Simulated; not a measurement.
C4H6S can be A, `CCC1=CS1`, or B, `C/C=C1\CS1`.

Gas-phase electronic energies from the program, PBE0-D4/def2-TZVP geometries. CCSD(T)/CBS is the MP2 limit (def2-TZVPP, def2-QZVPP) plus CCSD(T) − MP2 in def2-TZVPP, frozen cores. DFT in def2-TZVPP. B3LYP here is the variant with VWN-RPA as its local correlation; programs differ in this. One conformer a species, not always the lowest.

A:

Z-matrix (Å, degrees):
```
C
C 1 1.521
H 1 1.092 2 111.0
H 1 1.091 2 110.4 3 -119.9
H 1 1.092 2 111.0 3 120.2
C 2 1.462 1 112.8 3 -60.1
H 2 1.096 1 111.1 3 61.3
H 2 1.096 1 111.1 3 178.5
S 6 1.842 2 136.8 1 180.0
C 6 1.275 2 153.8 1 0.0
H 10 1.074 6 152.2 2 -0.0
```

B:

Z-matrix (Å, degrees):
```
C
C 1 1.492
H 1 1.095 2 111.1
H 1 1.091 2 111.4 3 120.6
H 1 1.095 2 111.1 3 -118.7
C 2 1.319 1 123.6 3 -120.4
H 2 1.086 1 117.9 3 59.5
S 6 1.730 2 144.4 1 180.0
C 6 1.451 2 145.8 1 -0.0
H 9 1.086 6 119.1 2 75.2
H 9 1.086 6 119.1 2 -75.1
```

Q: Which is lower in electronic energy at CCSD(T)/CBS, and by how much? (Best estimate.)

A: the program gave: B, by 21.4 kcal/mol.

Q: Give E(B) − E(A) in kcal/mol with ωB97M-V, MP2/def2-TZVPP, HF/def2-TZVPP, CCSD(T)/def2-TZVPP, B2PLYP, B3LYP, PBE0-D4. (An estimate is asked.)

A: the program gave: ωB97M-V -22.0, MP2/def2-TZVPP -22.0, HF/def2-TZVPP -21.9, CCSD(T)/def2-TZVPP -22.1, B2PLYP -22.6, B3LYP -23.2, PBE0-D4 -24.3. None reverses the order clearly.

Largest T1 diagnostic: 0.012.

Wall-clock times of runs on species here (11 atoms): PBE0-D4/def2-TZVPP single point (2 runs), 2.1 to 4.6 s each; wB97M-V/def2-TZVPP single point (2 runs), 8.5 to 14 s each; MP2/def2-QZVPP single point (2 runs), 22 to 41 s each; PBE0-D4/def2-TZVP vibrational analysis, 2.4 min. They ran on 4 threads of Arm Neoverse V1 or Arm Neoverse V2. The hosts were shared with other jobs. The program was a development build.
